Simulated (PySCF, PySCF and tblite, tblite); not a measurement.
**C₅H₈: conformers and averaged spectra**

Which conformers does C₅H₈ (`C=C=CCC`) populate, and what do their averaged NMR parameters look like?

Computed with tblite 0.8.0 (tight binding) and PySCF 2.14.0 (DFT, with response routines of our own); each step states its level. Atoms count from 0 throughout.

## 1. The molecule as given

13 atoms, charge 0, multiplicity 1; geometry from: MMFF94s geometry.

Bonds of the start (Å): C0–C1 1.31, C0–H5 1.08, C0–H6 1.07, C1–C2 1.29, C2–C3 1.51, C2–H7 1.09, C3–C4 1.53, C3–H8 1.08, C3–H9 1.09, C4–H10 1.09, C4–H11 1.10, C4–H12 1.10.

## 2. GFN2-xTB relaxation, conformer 1

The job: settings as JSON, then the geometry in Å.

```
{"job": {"xc": "GFN2-xTB", "basis": "xTB", "kind": "relax"}, "charge": 0, "multiplicity": 1}
C      2.724500    -0.073500    -0.188600
C      1.498700     0.313900     0.064700
C      0.297100     0.686300     0.341400
C     -0.922100     0.319900    -0.472400
C     -1.843600    -0.612100     0.325800
H      3.354700     0.531100    -0.820600
H      3.104500    -0.995100     0.213200
H      0.131000     1.330400     1.208400
H     -1.459400     1.221800    -0.733400
H     -0.631800    -0.176500    -1.396500
H     -1.338400    -1.546400     0.581100
H     -2.727200    -0.864800    -0.279200
H     -2.192400    -0.134600     1.253500
```

On the command line:

```sh
$ OMP_NUM_THREADS=1 python ens_run.py task.json out
```

One launch serves the whole session.

The log of the run:

```text
step      E/eV     max force
  0    -400.17907    1.425
  1    -400.17073    2.818
  2    -400.20245    0.163
  3    -400.20446    0.123
  4    -400.20766    0.094
  5    -400.20836    0.087
  6    -400.20910    0.067
  7    -400.20941    0.049
  8    -400.20965    0.033
  9    -400.20965    0.033
 10    -400.20974    0.031
 11    -400.20989    0.091
 12    -400.21000    0.036
 13    -400.21011    0.046
 14    -400.21029    0.033
 15    -400.21039    0.033
 16    -400.21057    0.041
 17    -400.21070    0.046
 18    -400.21079    0.029
 19    -400.21085    0.021
 20    -400.21090    0.020
 21    -400.21094    0.021
 22    -400.21098    0.018
 23    -400.21102    0.020
 24    -400.21107    0.020
 25    -400.21111    0.025
 26    -400.21115    0.020
 27    -400.21119    0.015
 28    -400.21123    0.018
 29    -400.21125    0.014
 30    -400.21127    0.010
 31    -400.21128    0.008
 32    -400.21129    0.010
 33    -400.21130    0.012
 34    -400.21132    0.011
 35    -400.21134    0.014
 36    -400.21136    0.017
 37    -400.21139    0.017
 38    -400.21143    0.020
 39    -400.21147    0.020
 40    -400.21150    0.017
 41    -400.21154    0.020
 42    -400.21159    0.022
 43    -400.21164    0.025
 44    -400.21170    0.024
 45    -400.21174    0.022
 46    -400.21178    0.021
 47    -400.21183    0.022
 48    -400.21189    0.024
 49    -400.21194    0.022
 50    -400.21197    0.019
 51    -400.21201    0.018
 52    -400.21206    0.025
 53    -400.21212    0.025
 54    -400.21217    0.015
 55    -400.21220    0.015
 56    -400.21223    0.019
 57    -400.21227    0.018
 58    -400.21229    0.014
 59    -400.21231    0.010
 60    -400.21233    0.012
 61    -400.21234    0.016
 62    -400.21236    0.016
 63    -400.21237    0.010
 64    -400.21238    0.007
 65    -400.21239    0.007
 66    -400.21240    0.009
 67    -400.21241    0.010
 68    -400.21243    0.010
 69    -400.21245    0.013
 70    -400.21247    0.015
 71    -400.21249    0.013
 72    -400.21251    0.008
 73    -400.21252    0.006
 74    -400.21252    0.005
 75    -400.21252    0.009
 76    -400.21253    0.009
 77    -400.21253    0.004
```

Relaxing gained 0.033 eV and moved the atoms by 0.08 Å on average (rms).

**GFN2-xTB relaxation, conformer 2**

The job: settings as JSON, then the geometry in Å.

```
{"job": {"xc": "GFN2-xTB", "basis": "xTB", "kind": "relax"}, "charge": 0, "multiplicity": 1}
C      2.406400    -0.421100     0.261900
C      1.332000     0.329800     0.184800
C      0.282600     1.068700     0.130900
C     -1.090800     0.645500    -0.336900
C     -1.431400    -0.818700    -0.026400
H      2.587900    -1.023200     1.138400
H      3.104300    -0.447700    -0.562700
H      0.404300     2.143700     0.300700
H     -1.828900     1.271700     0.166300
H     -1.183700     0.822600    -1.400600
H     -2.460700    -1.034200    -0.346500
H     -1.352900    -1.037500     1.038200
H     -0.773500    -1.499100    -0.565800
```

The log of the run:

```text
step      E/eV     max force
  0    -400.10944    1.833
  1    -400.09244    3.472
  2    -400.14160    0.267
  3    -400.14677    0.247
  4    -400.16021    0.284
  5    -400.16407    0.209
  6    -400.16864    0.200
  7    -400.17204    0.238
  8    -400.17525    0.203
  9    -400.17698    0.097
 10    -400.17803    0.094
 11    -400.17878    0.086
 12    -400.17948    0.091
 13    -400.18000    0.057
 14    -400.18041    0.061
 15    -400.18082    0.066
 16    -400.18124    0.058
 17    -400.18161    0.044
 18    -400.18191    0.038
 19    -400.18191    0.038
 20    -400.18205    0.032
 21    -400.18229    0.134
 22    -400.18244    0.069
 23    -400.18257    0.060
 24    -400.18327    0.037
 25    -400.18363    0.047
 26    -400.18393    0.058
 27    -400.18425    0.062
 28    -400.18479    0.059
 29    -400.18550    0.061
 30    -400.18623    0.071
 31    -400.18688    0.079
 32    -400.18757    0.074
 33    -400.18835    0.073
 34    -400.18910    0.065
 35    -400.18975    0.067
 36    -400.19035    0.079
 37    -400.19104    0.075
 38    -400.19179    0.064
 39    -400.19242    0.071
 40    -400.19286    0.058
 41    -400.19320    0.060
 42    -400.19353    0.056
 43    -400.19387    0.043
 44    -400.19411    0.032
 45    -400.19426    0.025
 46    -400.19440    0.025
 47    -400.19460    0.030
 48    -400.19488    0.036
 49    -400.19519    0.039
 50    -400.19548    0.049
 51    -400.19582    0.056
 52    -400.19632    0.061
 53    -400.19714    0.070
 54    -400.19825    0.079
 55    -400.19935    0.066
 56    -400.20032    0.072
 57    -400.20120    0.081
 58    -400.20201    0.105
 59    -400.20272    0.068
 60    -400.20326    0.055
 61    -400.20379    0.044
 62    -400.20411    0.047
 63    -400.20471    0.045
 64    -400.20521    0.054
 65    -400.20568    0.064
 66    -400.20610    0.072
 67    -400.20663    0.074
 68    -400.20732    0.059
 69    -400.20788    0.051
 70    -400.20834    0.034
 71    -400.20849    0.029
 72    -400.20864    0.024
 73    -400.20878    0.023
 74    -400.20887    0.019
 75    -400.20891    0.021
 76    -400.20894    0.017
 77    -400.20897    0.013
 78    -400.20899    0.014
 79    -400.20901    0.010
 80    -400.20902    0.010
 81    -400.20902    0.007
 82    -400.20903    0.005
 83    -400.20903    0.005
 84    -400.20904    0.005
 85    -400.20904    0.015
 86    -400.20905    0.008
 87    -400.20906    0.009
 88    -400.20907    0.011
 89    -400.20909    0.011
 90    -400.20910    0.008
 91    -400.20911    0.008
 92    -400.20912    0.009
 93    -400.20913    0.007
 94    -400.20913    0.005
 95    -400.20913    0.005
 96    -400.20914    0.006
 97    -400.20914    0.006
 98    -400.20914    0.004
```

Relaxing gained 0.100 eV and moved the atoms by 0.32 Å on average (rms).

## 3. Shieldings, conformer 1: PBE0/pcSseg-1

The job: settings as JSON, then the geometry in Å.

```
{"job": {"xc": "PBE0", "basis": "pcSseg-1", "kind": "nmr", "pop": true}, "charge": 0, "multiplicity": 1}
C      2.724992    -0.036006    -0.221289
C      1.513639     0.303360     0.084529
C      0.294966     0.639745     0.370603
C     -0.901233     0.279716    -0.466104
C     -1.883212    -0.579936     0.327189
H      3.361101     0.598679    -0.818432
H      3.157093    -0.965393     0.115686
H      0.086156     1.200791     1.273284
H     -1.402532     1.198771    -0.783866
H     -0.574703    -0.256274    -1.359008
H     -1.403034    -1.500954     0.650877
H     -2.745149    -0.835563    -0.285277
H     -2.232472    -0.046450     1.209084
```

The log of the run:

```text
coarse grid: 10392 points
cycle   1  E = -194.9476078939  dE =  4.839e-01  |g| = 3.506e-01  |ddm| = 3.266e+00
cycle   2  E = -194.9507238503  dE = -3.116e-03  |g| = 3.466e-01  |ddm| = 6.149e-01
cycle   3  E = -194.9827847422  dE = -3.206e-02  |g| = 3.215e-02  |ddm| = 3.214e-01
cycle   4  E = -194.9829065796  dE = -1.218e-04  |g| = 2.288e-02  |ddm| = 4.746e-02
cycle   5  E = -194.9830400203  dE = -1.334e-04  |g| = 6.424e-03  |ddm| = 2.172e-02
cycle   6  E = -194.9830503865  dE = -1.037e-05  |g| = 1.339e-03  |ddm| = 5.873e-03
cycle   7  E = -194.9830508176  dE = -4.311e-07  |g| = 1.212e-04  |ddm| = 1.255e-03
final grid: 99016 points
cycle   8  E = -195.0146142318  dE = -2.450e-05  |g| = 6.829e-03  |ddm| = 2.577e-02
cycle   9  E = -195.0146127724  dE =  1.459e-06  |g| = 7.293e-03  |ddm| = 1.178e-02
cycle  10  E = -195.0146265583  dE = -1.379e-05  |g| = 8.774e-04  |ddm| = 6.317e-03
cycle  11  E = -195.0146267608  dE = -2.026e-07  |g| = 2.019e-04  |ddm| = 8.736e-04
cycle  12  E = -195.0146267703  dE = -9.458e-09  |g| = 6.729e-05  |ddm| = 1.969e-04
cycle  13  E = -195.0146267714  dE = -1.107e-09  |g| = 1.049e-05  |ddm| = 6.323e-05
cycle  14  E = -195.0146267714  dE = -2.757e-11  |g| = 1.895e-06  |ddm| = 1.430e-05
converged SCF energy = -195.0146267714

GIAO shielding tensors (ppm)
atom      isotropic    diamagn.    paramagn.     s11        s22        s33       span
  0 C      109.428     260.842    -151.414     24.534    132.693    171.057    146.524
  1 C      -33.310     263.264    -296.574    -70.260    -40.616     10.946     81.206
  2 C       89.047     260.454    -171.407      1.665    110.532    154.945    153.280
  3 C      157.751     247.361     -89.610    149.703    156.076    167.473     17.770
  4 C      168.892     247.767     -78.875    157.459    163.540    185.677     28.218
  5 H       26.853      29.046      -2.193     24.752     25.483     30.323      5.571
  6 H       26.857      30.626      -3.770     24.731     25.530     30.309      5.578
  7 H       26.450      31.390      -4.940     24.034     26.441     28.876      4.842
  8 H       29.501      30.618      -1.117     24.951     28.346     35.205     10.254
  9 H       29.681      31.943      -2.262     25.675     28.876     34.493      8.818
 10 H       30.673      30.644       0.028     26.883     29.072     36.063      9.179
 11 H       30.450      28.942       1.507     26.178     27.715     37.456     11.279
 12 H       30.700      29.955       0.745     26.955     28.780     36.365      9.410
```

Wall time 8.4 s (1 thread of Arm Neoverse V1, shared host); peak memory 0.58 GiB.

This run: HOMO -7.24 eV, LUMO 0.46 eV; dipole 0.45 D.

## 4. Shieldings, conformer 2: PBE0/pcSseg-1

The job: settings as JSON, then the geometry in Å.

```
{"job": {"xc": "PBE0", "basis": "pcSseg-1", "kind": "nmr", "pop": false}, "charge": 0, "multiplicity": 1}
C      2.283223    -0.469080     0.403513
C      1.284946     0.325587     0.184166
C      0.285373     1.120866    -0.036397
C     -1.139762     0.683634    -0.235784
C     -1.314605    -0.826356    -0.154815
H      2.579035    -0.750092     1.402272
H      2.870610    -0.880673    -0.402440
H      0.455332     2.189985    -0.087075
H     -1.761688     1.169862     0.522907
H     -1.480756     1.044608    -1.211619
H     -2.357200    -1.097683    -0.305219
H     -0.995762    -1.191957     0.818551
H     -0.713136    -1.318215    -0.915787
```

The log of the run:

```text
coarse grid: 10392 points
cycle   1  E = -194.9467389947  dE =  4.922e-01  |g| = 3.561e-01  |ddm| = 3.298e+00
cycle   2  E = -194.9474832782  dE = -7.443e-04  |g| = 3.643e-01  |ddm| = 6.461e-01
cycle   3  E = -194.9827888249  dE = -3.531e-02  |g| = 3.563e-02  |ddm| = 3.560e-01
cycle   4  E = -194.9829558401  dE = -1.670e-04  |g| = 2.308e-02  |ddm| = 3.984e-02
cycle   5  E = -194.9830784418  dE = -1.226e-04  |g| = 5.982e-03  |ddm| = 1.952e-02
cycle   6  E = -194.9830872455  dE = -8.804e-06  |g| = 1.363e-03  |ddm| = 5.537e-03
final grid: 99016 points
cycle   7  E = -195.0147259058  dE = -2.598e-05  |g| = 7.195e-03  |ddm| = 3.109e-02
cycle   8  E = -195.0147237677  dE =  2.138e-06  |g| = 7.831e-03  |ddm| = 1.186e-02
cycle   9  E = -195.0147393835  dE = -1.562e-05  |g| = 4.201e-04  |ddm| = 6.167e-03
cycle  10  E = -195.0147394242  dE = -4.073e-08  |g| = 1.104e-04  |ddm| = 4.473e-04
cycle  11  E = -195.0147394272  dE = -2.952e-09  |g| = 2.869e-05  |ddm| = 1.269e-04
cycle  12  E = -195.0147394274  dE = -1.535e-10  |g| = 1.586e-05  |ddm| = 4.072e-05
converged SCF energy = -195.0147394274

GIAO shielding tensors (ppm)
atom      isotropic    diamagn.    paramagn.     s11        s22        s33       span
  0 C      105.595     261.602    -156.008     13.818    131.919    171.047    157.229
  1 C      -33.217     263.886    -297.102    -61.852    -40.317      2.519     64.370
  2 C       88.968     258.544    -169.576      8.718    105.193    152.992    144.275
  3 C      162.628     248.698     -86.070    157.505    163.098    167.281      9.776
  4 C      173.360     248.445     -75.084    167.834    169.405    182.842     15.008
  5 H       26.684      30.184      -3.500     24.880     24.938     30.234      5.354
  6 H       26.683      30.187      -3.504     24.877     24.941     30.231      5.354
  7 H       26.106      30.156      -4.050     22.968     26.610     28.739      5.771
  8 H       29.680      30.366      -0.686     25.077     28.090     35.874     10.798
  9 H       29.682      30.364      -0.683     25.076     28.093     35.876     10.801
 10 H       30.544      29.171       1.373     26.115     28.111     37.407     11.292
 11 H       30.611      31.585      -0.974     26.669     28.876     36.288      9.619
 12 H       30.612      31.585      -0.973     26.667     28.883     36.286      9.620
```

It took 7 s on 1 thread of Arm Neoverse V1, shared host; peak memory 0.6 GiB.

In short: HOMO -7.23 eV, LUMO 0.43 eV; dipole 0.45 D.

## 5. Boltzmann average: properties at PBE0/pcSseg-1

The job: settings as JSON, then the geometry in Å.

```
{"job": {"study": "conf", "smiles": "C=C=CCC", "search": {"seed": 6397, "n_embed": 60, "ff_keep": 14, "window": 5.0, "nmax": 10, "temps": [100, 220, 298.15, 320, 500], "t_ref": 298.15, "order": 0.001, "w0": 100.0}, "level": {"nmr": {"xc": "PBE0", "basis": "pcSseg-1"}}, "kind": "conf"}, "charge": 0, "multiplicity": 1}
C      2.724992    -0.036006    -0.221289
C      1.513639     0.303360     0.084529
C      0.294966     0.639745     0.370603
C     -0.901233     0.279716    -0.466104
C     -1.883212    -0.579936     0.327189
H      3.361101     0.598679    -0.818432
H      3.157093    -0.965393     0.115686
H      0.086156     1.200791     1.273284
H     -1.402532     1.198771    -0.783866
H     -0.574703    -0.256274    -1.359008
H     -1.403034    -1.500954     0.650877
H     -2.745149    -0.835563    -0.285277
H     -2.232472    -0.046450     1.209084
```

The log of the run:

```text
conformer  sym    E(xTB)   E(DFT)   G(298.15 K)  weight  dipole/D
    1     C1      0.000    0.318    0.000   0.5022    0.446
    2     Cs      0.078    0.000    0.005   0.4978    0.446

mean shielding (ppm) by class
class atoms           100 K      220 K   298.15 K      320 K      500 K
  0 C  0            106.494    107.323    107.519    107.556    107.729
  1 C  1            -33.239    -33.259    -33.263    -33.264    -33.268
  2 C  2             88.986     89.003     89.007     89.008     89.012
  3 C  3            161.484    160.429    160.179    160.132    159.912
  4 C  4            172.312    171.346    171.117    171.073    170.872
  5 H  5,6           26.724     26.761     26.769     26.771     26.779
  6 H  7             26.187     26.261     26.279     26.282     26.298
  7 H  8,9            29.66      29.64     29.636     29.635     29.631
  8 H  10,11,12      30.593     30.597     30.598     30.598     30.599
```

The search (ETKDG, MMFF94s, GFN2-xTB) embedded 60 structures, kept 2 distinct ones after the force field and 2 after xTB; 2 were carried on (window 5.0 kcal/mol at the search's own energies). Energies: PBE0/pcSseg-1 with D3(BJ).

Conformer by conformer (298 K):

```
no.  group  mirror pair  ΔE xTB  ΔE DFT    ΔG  weight (%)  μ (D)  C1–C2–C3–C4 (°)      A, B, C (GHz)
  1     C1          yes    0.00    0.32  0.00        50.2   0.45              119  17.74, 2.33, 2.29
  2     Cs           no    0.08    0.00  0.01        49.8   0.45                0  10.24, 3.31, 2.63
```

Energies in kcal/mol. ΔG holds xTB vibrations and rotation, symmetry numbers and mirror pairs.

Weights (%) by temperature:

```
no.  100 K  220 K  298 K  320 K  500 K
  1   23.5   45.1   50.2   51.2   55.7
  2   76.5   54.9   49.8   48.8   44.3
```

Other ways of weighting, at the same temperature:

```
                      scheme    1   2  mean μ (D)
             DFT free energy   50  50        0.45
DFT energy, symmetry counted   54  46        0.45
            DFT energy alone   37  63        0.45
xTB energy, symmetry counted   70  30        0.45
             xTB free energy   66  34        0.45
       lowest conformer only  100   0        0.45
               equal weights   50  50        0.45
```

Shifts against references run at the same level (¹³C TMS 186.9, ¹H TMS 31.72 ppm of shielding), by class of atoms, at 298 K:

```
        atoms                                              environment  no. 1  no. 2  average
           C1                              central carbon of an allene  220.2  220.1    220.2
           C2                terminal carbon of a cumulated C=C=C unit   97.9   98.0     97.9
           C0                terminal carbon of a cumulated C=C=C unit   77.5   81.3     79.4
           C3                                          allylic sp3 CH2   29.2   24.3     26.7
           C4                                            methyl carbon   18.0   13.6     15.8
           H7  hydrogen on a terminal carbon of a cumulated C=C=C unit   5.27   5.61     5.44
       H5, H6  hydrogen on a terminal carbon of a cumulated C=C=C unit   4.86   5.03     4.95
       H8, H9                           hydrogen on an allylic sp3 CH2   2.13   2.04     2.08
H10, H11, H12                              hydrogen on a methyl carbon   1.11   1.13     1.12
```

Effective distances for nuclear Overhauser effects, ⟨r⁻⁶⟩^(−1/6) over all pairs of two classes (Å): H7···H8 2.61; H8···H10 2.61; H7···H10 3.24; H5···H7 3.93.

## 6. Shieldings, conformer 1: LC-wPBE/aug-cc-pVDZ

The job: settings as JSON, then the geometry in Å.

```
{"job": {"xc": "LC-wPBE", "basis": "aug-cc-pVDZ", "kind": "nmr", "pop": false}, "charge": 0, "multiplicity": 1}
C      2.708849    -0.062019    -0.215834
C      1.504220     0.310131     0.096074
C      0.290121     0.681101     0.375475
C     -0.908973     0.303948    -0.463572
C     -1.862255    -0.598576     0.323418
H      3.357833     0.541701    -0.839015
H      3.138280    -0.990114     0.141986
H      0.077586     1.274167     1.260858
H     -1.437664     1.215794    -0.761480
H     -0.578986    -0.210072    -1.371264
H     -1.351092    -1.511137     0.631324
H     -2.717927    -0.868661    -0.295884
H     -2.224380    -0.085776     1.215191
```

The log of the run:

```text
coarse grid: 10392 points
cycle   1  E = -195.1379410348  dE =  7.301e-01  |g| = 2.084e-01  |ddm| = 1.042e+01
cycle   2  E = -195.1540426132  dE = -1.610e-02  |g| = 7.130e-02  |ddm| = 9.769e-01
cycle   3  E = -195.1554997698  dE = -1.457e-03  |g| = 3.320e-02  |ddm| = 3.117e-01
cycle   4  E = -195.1558225476  dE = -3.228e-04  |g| = 8.142e-03  |ddm| = 1.387e-01
cycle   5  E = -195.1558419814  dE = -1.943e-05  |g| = 2.930e-03  |ddm| = 2.979e-02
cycle   6  E = -195.1558448467  dE = -2.865e-06  |g| = 6.340e-04  |ddm| = 1.160e-02
final grid: 99016 points
cycle   7  E = -195.1638515942  dE = -3.662e-05  |g| = 4.075e-03  |ddm| = 2.157e-01
cycle   8  E = -195.1638549027  dE = -3.309e-06  |g| = 2.674e-03  |ddm| = 2.954e-02
cycle   9  E = -195.1638566740  dE = -1.771e-06  |g| = 2.806e-04  |ddm| = 7.110e-03
cycle  10  E = -195.1638567040  dE = -2.996e-08  |g| = 1.714e-04  |ddm| = 1.458e-03
cycle  11  E = -195.1638567021  dE =  1.894e-09  |g| = 3.462e-05  |ddm| = 5.709e-04
cycle  12  E = -195.1638567025  dE = -3.615e-10  |g| = 8.807e-06  |ddm| = 1.239e-04
converged SCF energy = -195.1638567025

GIAO shielding tensors (ppm)
atom      isotropic    diamagn.    paramagn.     s11        s22        s33       span
  0 C      125.698     234.297    -108.599     42.316    144.402    190.375    148.059
  1 C       -6.947     283.228    -290.175    -44.169    -16.696     40.024     84.193
  2 C      106.844     193.617     -86.773     21.947    124.242    174.344    152.397
  3 C      174.368     217.867     -43.499    166.465    172.782    183.856     17.391
  4 C      184.933     198.681     -13.748    174.214    181.282    199.303     25.089
  5 H       26.995      33.825      -6.830     25.316     25.472     30.197      4.881
  6 H       27.022      34.120      -7.098     25.328     25.518     30.220      4.892
  7 H       26.471      30.414      -3.942     24.426     26.315     28.673      4.246
  8 H       29.699      25.568       4.131     25.267     28.423     35.409     10.142
  9 H       29.668      29.452       0.216     25.633     28.835     34.536      8.903
 10 H       30.779      24.322       6.457     26.905     29.241     36.191      9.287
 11 H       30.550      28.641       1.908     26.258     27.914     37.478     11.220
 12 H       30.781      24.168       6.613     27.017     28.864     36.463      9.446
```

Run time: 25 s. Hardware: 1 thread of Arm Neoverse V1, shared host; peak memory 0.84 GiB.

Key values: HOMO -9.89 eV, LUMO 0.94 eV; dipole 0.46 D.

(Continued in part 2 of 2.)
